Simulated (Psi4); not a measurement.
# AlNH3O (SMILES [NH2][Al][OH]) at UHF/cc-pV(Q+d)Z (density fitting, sweep point 6)

Aim: the vertical doublet–quartet gap of AlNH3O at UHF/cc-pV(Q+d)Z (density fitting, sweep point 6), from 2 runs. Input form: a Python script.

The calculation is run with Psi4 1.11.

### 1 Starting point

AlNH3O: 6 atoms, total charge 0, spin state doublet. As SMILES, `[NH2][Al][OH]`. The shape is that of a PBE0-D4/def2-TZVP optimisation. This is one conformer, not always the lowest.

Bond lengths: N1–Al2 1.769 Å, Al2–O3 1.705 Å, N1–H4 1.009 Å, N1–H5 1.006 Å, O3–H6 0.956 Å. Angles: N1–Al2–O3 116.1°, Al2–N1–H4 124.1°, Al2–N1–H5 125.0°, Al2–O3–H6 122.8°, H4–N1–H5 110.9°.

### 2 A single-point energy at UHF/cc-pV(Q+d)Z (density fitting, sweep point 6)

The input, job.py:

```python
import psi4

psi4.set_memory('1600 MB')
psi4.set_num_threads(1)
psi4.core.set_output_file('psi4.out', False)

geom = psi4.geometry("""
0 2
N     -0.923900     0.240200    -0.760800
Al     0.595200     0.601300     0.070700
O      1.194100    -0.618500     1.101200
H     -1.434300    -0.623600    -0.657200
H     -1.394700     0.861600    -1.396800
H      2.005700    -0.525100     1.596800
symmetry c1
""")

psi4.set_options({
    'basis': 'cc-pV(Q+d)Z',
    'reference': 'uhf',
    'puream': True,
    'scf_type': 'df',
    'maxiter': 100,
})

energy_value = psi4.energy("hf", molecule=geom)
print(f'hf energy: {energy_value:.10f} Eh')
for k, v in sorted(psi4.core.scalar_variables().items()):
    print(f'{k:45s} {v:18.10f}')
```

On the command line:

```
$ python job.py
```

psi4.out (excerpt; [...] marks lines left out):

```text
[...]
  Running in c1 symmetry.
[...]
  Nuclear repulsion =   93.731213434316217
[...]
  Multiplicity = 2
[...]
  Nalpha       = 16
  Nbeta        = 15
[...]
    Number of basis functions: 264
[...]
   @DF-UHF iter   1:  -372.87799942138395   -9.69373e-01   2.89254e-03 ADIIS/DIIS
[...]
   @DF-UHF iter   9:  -373.12495179266205   -1.27779e-07   3.16170e-07 DIIS
[...]
   @S^2 Observed:                7.525533877E-01
[...]
    Orbital Energies [Eh]
    ---------------------
    Alpha Occupied:
       1A    -58.465074     2A    -20.529617     3A    -15.519992
       4A     -4.881385     5A     -3.197444     6A     -3.194346
       7A     -3.191835     8A     -1.300537     9A     -1.105043
      10A     -0.679371    11A     -0.635940    12A     -0.575844
      13A     -0.532189    14A     -0.493743    15A     -0.396130
      16A     -0.310123
    Alpha Virtual:
      17A      0.062581    18A      0.079672    19A      0.099485
      20A      0.133105    21A      0.177755    22A      0.179872
      23A      0.181841    24A      0.203839    25A      0.238589
[...]
  @DF-UHF Final Energy:  -373.12495179266205
   => Energetics <=
    Nuclear Repulsion Energy =             93.7312134343162171
    One-Electron Energy =                -704.1127586714701465
    Two-Electron Energy =                 237.2565934444918128
    Total Energy =                       -373.1249517926620456
  UHF NO Occupations:
  HONO-2 :   14  A 1.9995275
  HONO-1 :   15  A 1.9994145
  HONO-0 :   16  A 1.0000000
  LUNO+0 :   17  A 0.0005855
  LUNO+1 :   18  A 0.0004725
[...]
 Multipole Moments:
 ------------------------------------------------------------------------------------
     Multipole            Electronic (a.u.)      Nuclear  (a.u.)        Total (a.u.)
 ------------------------------------------------------------------------------------
 L = 1.  Multiply by 2.5417464519 to convert [e a0] to [Debye]
 Dipole X            :          2.0924879           -1.9880953            0.1043927
 Dipole Y            :          1.4804464           -1.1262401            0.3542063
 Dipole Z            :          0.6382477           -0.7510462           -0.1127985
 Magnitude           :                                                    0.3861132
[...]
```

On the terminal:

```text
hf energy: -373.1249517927 Eh
CURRENT ENERGY                                   -373.1249517927
CURRENT REFERENCE ENERGY                         -373.1249517927
DD SOLVATION ENERGY                                 0.0000000000
HF KINETIC ENERGY                                 373.0344864026
HF POTENTIAL ENERGY                              -746.1594381953
HF TOTAL ENERGY                                  -373.1249517927
HF VIRIAL RATIO                                     2.0002425121
NUCLEAR REPULSION ENERGY                           93.7312134343
ONE-ELECTRON ENERGY                              -704.1127586715
PCM POLARIZATION ENERGY                             0.0000000000
PE ENERGY                                           0.0000000000
SCF ITERATION ENERGY                             -373.1249517927
SCF ITERATIONS                                      9.0000000000
SCF TOTAL ENERGY                                 -373.1249517927
TWO-ELECTRON ENERGY                               237.2565934445
```

Run time: 6 s. Hardware: 1 thread of Intel Xeon at 2.60GHz (Ice Lake), shared host; peak memory 0.6 GiB.

### 3 The quartet, same level

The input, run.py:

```python
import psi4

psi4.set_memory('1600 MB')
psi4.set_num_threads(1)
psi4.set_output_file('output.dat', False)

molecule = psi4.geometry("""
0 4
N     -0.923900     0.240200    -0.760800
Al     0.595200     0.601300     0.070700
O      1.194100    -0.618500     1.101200
H     -1.434300    -0.623600    -0.657200
H     -1.394700     0.861600    -1.396800
H      2.005700    -0.525100     1.596800
symmetry c1
""")

psi4.set_options({
    'basis': 'cc-pV(Q+d)Z',
    'reference': 'uhf',
    'puream': True,
    'scf_type': 'df',
    'maxiter': 100,
})

result, w = psi4.energy('scf', molecule=molecule, return_wfn=True)
print('E =', round(result, 9))
```

On the command line:

```
$ python run.py
```

output.dat (excerpt; [...] marks lines left out):

```text
[...]
  Running in c1 symmetry.
[...]
  Nuclear repulsion =   93.731213434316217
[...]
  Multiplicity = 4
[...]
  Nalpha       = 17
  Nbeta        = 14
[...]
    Number of basis functions: 264
[...]
   @DF-UHF iter   1:  -372.79227915765227   -8.83653e-01   2.34444e-03 DIIS/ADIIS
[...]
   @DF-UHF iter   9:  -372.96863003749019   -3.06028e-07   5.24310e-07 DIIS
[...]
   @S^2 Observed:                3.760859610E+00
[...]
    Orbital Energies [Eh]
    ---------------------
    Alpha Occupied:
       1A    -58.450732     2A    -20.505313     3A    -15.718382
       4A     -4.869124     5A     -3.185130     6A     -3.184192
       7A     -3.180546     8A     -1.323494     9A     -1.280754
      10A     -0.806675    11A     -0.748440    12A     -0.677803
      13A     -0.646574    14A     -0.512795    15A     -0.487043
      16A     -0.316452    17A     -0.166150
    Alpha Virtual:
      18A      0.052998    19A      0.084102    20A      0.120831
      21A      0.131699    22A      0.155899    23A      0.167035
      24A      0.202792    25A      0.218884    26A      0.226242
[...]
  @DF-UHF Final Energy:  -372.96863003749019
   => Energetics <=
    Nuclear Repulsion Energy =             93.7312134343162171
    One-Electron Energy =                -702.8233932105185886
    Two-Electron Energy =                 236.1235497387121427
    Total Energy =                       -372.9686300374901862
  UHF NO Occupations:
  HONO-2 :   15  A 1.0000000
  HONO-1 :   16  A 1.0000000
  HONO-0 :   17  A 1.0000000
  LUNO+0 :   18  A 0.0032003
  LUNO+1 :   19  A 0.0009483
[...]
 Multipole Moments:
 ------------------------------------------------------------------------------------
     Multipole            Electronic (a.u.)      Nuclear  (a.u.)        Total (a.u.)
 ------------------------------------------------------------------------------------
 L = 1.  Multiply by 2.5417464519 to convert [e a0] to [Debye]
 Dipole X            :          0.1388783           -1.9880953           -1.8492170
 Dipole Y            :          0.5906494           -1.1262401           -0.5355907
 Dipole Z            :         -0.2116128           -0.7510462           -0.9626590
 Magnitude           :                                                    2.1524807
[...]
```

The script printed:

```text
E = -372.968630037
```

Run time: 6 s. Hardware: 1 thread of Intel Xeon at 2.60GHz (Ice Lake), shared host; peak memory 0.6 GiB.

### 4 What came out

Level: UHF/cc-pV(Q+d)Z (density fitting, sweep point 6).

| quantity | value |
| --- | --- |
| doublet: total energy | -373.12495 Eh |
| doublet: dipole moment | 0.98 D |
| doublet: HOMO energy (highest over α and β) | -8.44 eV |
| doublet: LUMO energy (lowest over α and β) | 0.94 eV |
| doublet: ⟨S²⟩ | 0.753 |
| quartet: total energy | -372.96863 Eh |
| quartet: dipole moment | 5.47 D |
| quartet: HOMO energy (highest over α and β) | -4.52 eV |
| quartet: LUMO energy (lowest over α and β) | -0.70 eV |
| quartet: ⟨S²⟩ | 3.761 |
| vertical energy of the quartet above the doublet | 4.254 eV |

In words: At this shape the quartet lies 4.25 eV (410 kJ/mol) above the doublet.
